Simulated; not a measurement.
C3H4O2 (`O=C/C=C\O`). Charge 0, multiplicity 1.

Cartesian coordinates in Å:
```
O 1.134 -0.952 -0.952
C 0.151 -0.251 -1.209
C -0.610 0.429 -0.211
C -0.236 0.301 1.092
O 0.785 -0.413 1.482
H -0.163 -0.138 -2.261
H -1.464 1.032 -0.480
H -0.771 0.791 1.903
H 1.176 -0.800 0.636
```

Question: What are the harmonic wavenumbers in cm⁻¹ at PBE0-D4/def2-TZVP (finite differences of forces, unscaled)? (Best estimate.)

Answer: The calculation gave: 288, 298, 392, 531, 786, 899, 969, 1028, 1034, 1058, 1121, 1302, 1394, 1410, 1494, 1658, 1722, 2952, 3002, 3178, 3247.

Question: Is this a minimum?

Answer: Yes, all 21 modes are real.

Question: Give the ideal-gas thermochemistry at 298.15 K and 1 bar (rigid rotor, harmonic oscillator; point group Cs, symmetry number 1).

Answer: Zero-point energy 178.0 kJ/mol; H(298) − E = 192.4 kJ/mol; entropy 289.0 J/(mol·K), of which translation 162.2, rotation 104.5, vibration 22.3; G(298) − E = 106.3 kJ/mol.

Question: Rotational constants (cm⁻¹)?

Answer: 0.3314, 0.178, 0.1158.

Wall times of runs on this molecule (9 atoms): PBE0-D4/def2-TZVP relaxation, 21 s; PBE0-D4/def2-TZVP vibrational analysis, 84 s. They ran on 2 threads (processor not recorded). The program was a development build.
